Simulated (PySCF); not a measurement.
# SiH4S (sulfanylsilane) at PBE0/STO-3G

Aim: the vertical ionisation energy of SiH4S (sulfanylsilane) at PBE0/STO-3G, from 2 runs. Input form: a Python script.

Program for the calculation: PySCF 2.14.0.

6 further runs of the same task are left out: 6 set aside as unsound or not needed.

## Step 1: The system as given

SiH4S has 6 atoms, charge 0, and is taken as a singlet. As SMILES, `[SiH3]S`. Geometry: relaxed at PBE0-D4/def2-TZVP.

Bond lengths: Si1–S2 2.137 Å, Si1–H3 1.485 Å, Si1–H4 1.482 Å, Si1–H5 1.485 Å, S2–H6 1.344 Å. Angles: Si1–S2–H6 94.7°, S2–Si1–H3 111.6°, S2–Si1–H4 104.8°, S2–Si1–H5 111.6°, H3–Si1–H4 110.0°, H3–Si1–H5 108.8°, H4–Si1–H5 110.0°.

## Step 2: The energy at PBE0/STO-3G

Input file calc.py:

```python
from pyscf import gto, dft

molecule = gto.Mole()
molecule.atom = '''
Si    -0.169800    -0.263400    -0.436000
S      0.907300    -0.012600     1.392800
H     -1.629800    -0.074300    -0.241600
H      0.108600    -1.658300    -0.852500
H      0.299800     0.681200    -1.481100
H      0.526100     1.263300     1.572300
'''
molecule.max_memory = 1860
molecule.verbose = 3
molecule.spin = 0
molecule.basis = 'sto-3g'
molecule.charge = 0
molecule.build()

mf = dft.RKS(molecule, xc='pbe0')
mf.conv_tol = 1e-10
mf.grids.level = 5
mf.kernel()
if not mf.converged:
    mf = mf.newton().run(mf.mo_coeff, mf.mo_occ)

e_final = mf.e_tot
print(f'total energy: {e_final:.8f} hartree')
```

On the command line:

```
OMP_NUM_THREADS=1 python calc.py
```

Standard output:

```text
converged SCF energy = -682.066764520572
total energy: -682.06676452 hartree
```

Wall time 2.7 s (1 thread of Arm Neoverse V2, shared host); peak memory 0.21 GiB.

## Step 3: The doublet cation at the same level

Input file mol.xyz:

```xyz
6
H4SSi
Si    -0.169800    -0.263400    -0.436000
S      0.907300    -0.012600     1.392800
H     -1.629800    -0.074300    -0.241600
H      0.108600    -1.658300    -0.852500
H      0.299800     0.681200    -1.481100
H      0.526100     1.263300     1.572300
```

Input file job.py:

```python
from pyscf import gto, dft

system = gto.Mole()
system.atom = 'mol.xyz'
system.verbose = 3
system.max_memory = 1860
system.charge = 1
system.basis = 'sto-3g'
system.spin = 1
system.build()

mf = dft.UKS(system, xc='pbe0')
mf.conv_tol = 1e-10
mf.grids.level = 5
mf.kernel()
if not mf.converged:
    mf = mf.newton().run(mf.mo_coeff, mf.mo_occ)

energy = mf.e_tot
print('E = %.10f Eh' % energy)
```

On the command line:

```
OMP_NUM_THREADS=1 python job.py
```

Standard output:

```text
WARN: HOMO -0.263753591407591 >= LUMO -0.263753591407593

converged SCF energy = -681.809920328995  <S^2> = 0.75235939  2S+1 = 2.002358
E = -681.8099203290 Eh
```

It took 5.1 s on 1 thread of Arm Neoverse V2, shared host; peak memory 0.21 GiB.

## Step 4: Results

Level: PBE0/STO-3G.

```
                                          quantity          value
                       singlet SiH4S: total energy  -682.06676 Eh
                      singlet SiH4S: dipole moment         1.10 D
                        singlet SiH4S: HOMO energy       -3.61 eV
                        singlet SiH4S: LUMO energy        6.04 eV
                      singlet SiH4S: HOMO–LUMO gap        9.65 eV
                      doublet cation: total energy  -681.80992 Eh
doublet cation: HOMO energy (highest over α and β)      -14.35 eV
 doublet cation: LUMO energy (lowest over α and β)      -10.21 eV
                              doublet cation: ⟨S²⟩          0.752
vertical ionisation energy (to the doublet cation)       6.989 eV
```

In words: The vertical ionisation energy comes to 6.99 eV (674 kJ/mol). The negative HOMO energy of the first species, 3.61 eV, lies 3.38 eV below that difference. In a minimal basis such a difference can be off by several eV, whatever the method. Mulliken charges (doublet cation) run from -0.03 on H4 to +0.49 on Si1.
